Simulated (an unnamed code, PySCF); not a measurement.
Process, species as SMILES: CS(C)=O [methylsulfinylmethane] + 3 [H][H] (H2) → 2 C (CH4) + O (H2O) + S (H2S)
Geometries: B3LYP-D3(BJ)/def2-TZVP minima from the unnamed code.

Wanted: energy of full hydrogenation (enthalpy at 298 K, with B3LYP-D3(BJ) rigid-rotor harmonic-oscillator terms from PySCF), in kcal/mol. Valence correlation only, unless marked. Spin-orbit coupling is left out. Non-relativistic. CBS(X,Y): correlation extrapolated as X^-3; Hartree-Fock from the larger set. [CCSD(T)-MP2]/basis is that difference in the basis named.

From measured enthalpies of formation at 298 K: -62.1 kcal/mol (CS(C)=O -36.2, G2/97 table; [H][H] (H2) 0.0, ATcT 1.112; C (CH4) -17.8, ATcT 1.112; O (H2O) -57.8, ATcT 1.112; S (H2S) -4.9, G2/97 table). It holds spin-orbit effects, which the calculations lack, and core correlation, which the frozen-core levels lack. This is an older compilation, not checked against later work.

```json
[
 {"level": "RI-HF/cc-pV(Q+d)Z", "program": "unnamed code", "energy of full hydrogenation (kcal/mol)": "-78.8", "error against measurement": "-16.7"},
 {"level": "PBE0/6-31G*", "program": "unnamed code", "energy of full hydrogenation (kcal/mol)": "-64.8", "error against measurement": "-2.7"},
 {"level": "M06-2X/def2-TZVPD", "program": "PySCF", "energy of full hydrogenation (kcal/mol)": "-61.3", "error against measurement": "0.8"},
 {"level": "HSE06-D3(BJ)/def2-TZVPD", "program": "unnamed code + dftd3", "energy of full hydrogenation (kcal/mol)": "-61.4", "error against measurement": "0.7"},
 {"level": "HSE06/def2-TZVPD", "program": "unnamed code", "energy of full hydrogenation (kcal/mol)": "-63.3", "error against measurement": "-1.2"},
 {"level": "CAM-B3LYP/def2-TZVPD", "program": "unnamed code", "energy of full hydrogenation (kcal/mol)": "-66.3", "error against measurement": "-4.2"},
 {"level": "B2GP-PLYP/def2-TZVPD", "program": "unnamed code", "energy of full hydrogenation (kcal/mol)": "-62.5", "error against measurement": "-0.4"},
 {"level": "B2PLYP-D4/def2-TZVPD", "program": "unnamed code + dftd4", "energy of full hydrogenation (kcal/mol)": "-60.3", "error against measurement": "1.8"},
 {"level": "RI-MP2/CBS(aug-cc-pV(T+d)Z,aug-cc-pV(Q+d)Z)", "program": "unnamed code", "energy of full hydrogenation (kcal/mol)": "-59.3", "error against measurement": "2.8"},
 {"level": "SCS-MP2/6-31G*", "program": "unnamed code", "energy of full hydrogenation (kcal/mol)": "-61.4", "error against measurement": "0.7"},
 {"level": "SCS-MP2/aug-cc-pV(D+d)Z", "program": "unnamed code", "energy of full hydrogenation (kcal/mol)": "-73.6", "error against measurement": "-11.5"},
 {"level": "CCSD/6-31G*", "program": "unnamed code", "energy of full hydrogenation (kcal/mol)": "-63.5", "error against measurement": "-1.4"},
 {"level": "CCSD(T)/cc-pVDZ", "program": "PySCF", "energy of full hydrogenation (kcal/mol)": "-86.6", "error against measurement": "-24.5"},
 {"level": "RI-MP2/CBS(cc-pV(T+d)Z,cc-pV(Q+d)Z)+[CCSD(T)-MP2]/cc-pV(D+d)Z", "program": "unnamed code", "energy of full hydrogenation (kcal/mol)": "-62.3", "error against measurement": "-0.2"},
 {"level": "RI-MP2/CBS(cc-pV(T+d)Z,cc-pV(Q+d)Z)+[CCSD(T)-MP2]/cc-pV(T+d)Z", "program": "unnamed code", "energy of full hydrogenation (kcal/mol)": "-63.3", "error against measurement": "-1.2"}
]
```
